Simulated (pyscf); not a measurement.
**Insertion: `[OH][In]` [singlet] + `[H][H]` → `[OH][InH2]`**

Gas phase, singlet surface, charge 0. Bonds broken: H4–H5. Bonds formed: In1–H4, In1–H5. Optimised with ωB97X-D3(BJ)/def2-SVP in PySCF.

Transition state (Å):

```xyz
5

In    -0.5296     0.2024    -0.1171
O     -0.1060    -1.1645     1.2412
H     -0.8331    -1.7937     1.3349
H     -1.5520     0.8710    -1.2534
H     -2.4184    -0.2910    -0.8068
```

One imaginary mode, 1592i cm⁻¹; descent along it reached the two sides named.

| bond | change | reactant side (Å) | saddle | product side |
|---|---|---|---|---|
| H4–H5 | breaks | 0.764 | 1.517 | 3.1 |
| In1–H4 | forms | 3.2 | 1.668 | 1.711 |
| In1–H5 | forms | 2.8 | 2.070 | 1.720 |

Electronic energies relative to the separated reactants (kcal/mol):

```json
[
 {"level": "ωB97X-D3(BJ)/def2-TZVP", "barrier": "77.3", "reaction energy": "+8.1", "reverse barrier": "69.2"},
 {"level": "PBE/def2-TZVP", "barrier": "69.1", "reaction energy": "+14.1", "reverse barrier": "55.0"},
 {"level": "r²SCAN/def2-TZVP", "barrier": "70.1", "reaction energy": "+10.9", "reverse barrier": "59.2"},
 {"level": "B3LYP-D3(BJ)/def2-TZVP", "barrier": "76.7", "reaction energy": "+16.2", "reverse barrier": "60.5"},
 {"level": "PBE0-D3(BJ)/def2-TZVP", "barrier": "72.4", "reaction energy": "+10.6", "reverse barrier": "61.7"},
 {"level": "M06-2X/def2-TZVP", "barrier": "79.2", "reaction energy": "+13.6", "reverse barrier": "65.6"},
 {"level": "ωB97M-D3(BJ)/def2-TZVP", "barrier": "77.6", "reaction energy": "+10.8", "reverse barrier": "66.8"},
 {"level": "HF/def2-TZVP", "barrier": "89.9", "reaction energy": "+10.5", "reverse barrier": "79.4"}
]
```

With ωB97M-D3(BJ)/def2-TZVP energies and thermal terms (ideal gas, 1 atm, RRHO with modes under 100 cm⁻¹ raised to 100, one conformer, R ln 2 for chiral ones without a mode under 150 cm⁻¹), in kcal/mol:

```csv
T (K),ΔH‡,ΔG‡,ΔH,ΔG
298,76.5,84.5,+11.6,+19.5
600,76.0,93.0,+11.4,+27.8
900,76.1,101.4,+11.8,+35.9
1200,76.4,109.9,+12.6,+43.8
```

This saddle turned up in a search for another step; its sides and bond changes are read from the two ends of the descent. The same reactants have a lower exit, to InH [singlet] + H₂O (barrier +22.8 kcal/mol at ωB97M-D3(BJ)/def2-TZVP, against +77.6 kcal/mol here). One saddle was located; it need not be the lowest between these sides. Elements past Kr carry the def2 core potentials, without spin-orbit coupling.
